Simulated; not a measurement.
Breaking the C1–N2 bond in CHN (SMILES C#N) (multiplicity 1 held, fragments rigid). Energies count from the point at 1.146 Å.
Geometry at that point (charge 0, multiplicity 1):
```csv
atom,x (Å),y (Å),z (Å)
C,0.0000,0.0000,-0.4969
N,0.0000,0.0000,0.6493
H,0.0000,0.0000,-1.5636
```

Signs of static correlation in cc-pVDZ, with CASSCF(6,6), from runs.

```
R (Å)  T1 of restricted CCSD  ⟨S²⟩ of UHF  largest double amplitude of restricted CCSD  weight of the CASSCF reference in MRCISD     CASSCF natural occupations
-----  ---------------------  -----------  -------------------------------------------  ----------------------------------------  -----------------------------
0.917                  0.008        0.000                                        0.056                                     0.947  1.99 1.97 1.97 0.03 0.03 0.01
1.032                  0.010        0.000                                        0.077                                     0.945  1.99 1.96 1.96 0.04 0.04 0.01
1.146                  0.013        0.000                                        0.100                                     0.943  1.98 1.94 1.94 0.06 0.06 0.02
1.261                  0.017        0.522                                        0.125                                     0.941  1.97 1.92 1.92 0.08 0.08 0.03
1.375                  0.021          [?]                                          [?]                                     0.940  1.96 1.89 1.89 0.11 0.11 0.04
1.547                  0.031        1.619                                        0.195                                     0.937  1.94 1.82 1.82 0.18 0.18 0.06
1.719                  0.061        2.021                                        0.243                                     0.936  1.89 1.71 1.71 0.28 0.28 0.11
2.006                  0.165        2.590                                        0.305                                     0.936  1.74 1.44 1.44 0.55 0.55 0.26
2.292                  0.220        2.847                                        0.323                                     0.938  1.51 1.21 1.21 0.79 0.79 0.49
2.636                  0.231        2.956                                        0.315                                     0.939  1.29 1.09 1.09 0.91 0.91 0.71
3.095                  0.216        2.997                                        0.299                                     0.940  1.14 1.03 1.03 0.97 0.97 0.86
3.668                  0.193        3.006                                        0.291                                     0.940  1.05 1.01 1.01 0.99 0.99 0.95
```

Fill in the missing entries.


- 1.375, ⟨S²⟩ of UHF: 1.095
- 1.375, largest double amplitude of restricted CCSD: 0.151

Doubts at one or more of the structures used: a restricted determinant that unrestricted orbitals would lower (R-CCSD(T)/cc-pVDZ); other coupled-cluster roots lie near (R-CCSD(T)/cc-pVDZ); T1 above 0.05 (R-CCSD(T)/cc-pVDZ, U-CCSD(T)/cc-pVDZ); a spin-contaminated determinant (U-CCSD(T)/cc-pVDZ); the program's own flag: large difference (U-CCSD(T)/cc-pVDZ).
